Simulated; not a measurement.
System: C₃H₅Cl, charge 0, multiplicity 1. SMILES: C(/Cl)=C\C
Geometry: optimised at B3LYP-D3(BJ)/def2-TZVP.

Wanted: enthalpy of formation at 298 K, in kcal/mol. Terms: dispersion terms only where a functional's name holds one; spin-orbit terms left out; non-relativistic; six Cartesian d functions in 6-31G* and its kin unless marked 5d; UHF or UKS for open shells; valence correlation only. CBS marks a two-point X^-3 extrapolation of the correlation energy; Hartree-Fock from the larger set. First-principles rows: single points at B3LYP-D3(BJ) geometries, with unscaled harmonic terms from B3LYP/6-31G* at its own minima, enthalpies of formation by atomisation with measured atoms.

| species | coefficient | E at B3LYP/6-31G*, Eh | E at B3LYP/def2-TZVPD, Eh | H(298 K) - E, kcal/mol |
|---|---|---|---|---|
| C/C=C/Cl | +1 | -577.50503 | -577.58598 | 48.47 |
| C atom | -3 | -37.84628 | -37.85953 | - |
| Cl atom | -1 | -460.13624 | -460.16775 | - |
| H atom | -5 | -0.50027 | -0.50215 | - |

The atoms take no thermal term, since their enthalpies of formation at 0 K are used: the result is the sum of coefficient times E, plus the molecule's thermal term, plus number times (enthalpy of formation minus H(298) - H(0)) over the atoms. Measured values of the atoms (G2/97 table in ASE), kcal/mol:

| atom | number | enthalpy of formation of the gas at 0 K | H(298) - H(0) of the element's standard state |
|---|---|---|---|
| C | 3 | 169.98 | 0.25 |
| Cl | 1 | 28.59 | 1.10 |
| H | 5 | 51.63 | 1.01 |

Coupled cluster is a level with limits of its own, used here on species with T1 under 0.025 (0.045 for open shells) and stable references: CCSD(T)/CBS(cc-pV(T+d)Z,cc-pV(Q+d)Z). Value to compare with, CCSD(T)/CBS(cc-pV(T+d)Z,cc-pV(Q+d)Z): -0.5 kcal/mol. 1 Eh = 627.5095 kcal/mol.

Q: Compute it at each level from the table, and compare with CCSD(T)/CBS(cc-pV(T+d)Z,cc-pV(Q+d)Z).

A: 
- B3LYP/6-31G*: the sum of coefficient times E is -1.32860 Eh, or -833.71 kcal/mol; the thermal terms add 48.47; the atoms' measured terms add 789.78. Result: 4.5 kcal/mol. Its difference against CCSD(T)/CBS(cc-pV(T+d)Z,cc-pV(Q+d)Z) is 5.0 kcal/mol.
- B3LYP/def2-TZVPD: the sum of coefficient times E is -1.32889 Eh, or -833.89 kcal/mol; the thermal terms add 48.47; the atoms' measured terms add 789.78. Result: 4.4 kcal/mol. Its difference against CCSD(T)/CBS(cc-pV(T+d)Z,cc-pV(Q+d)Z) is 4.9 kcal/mol.
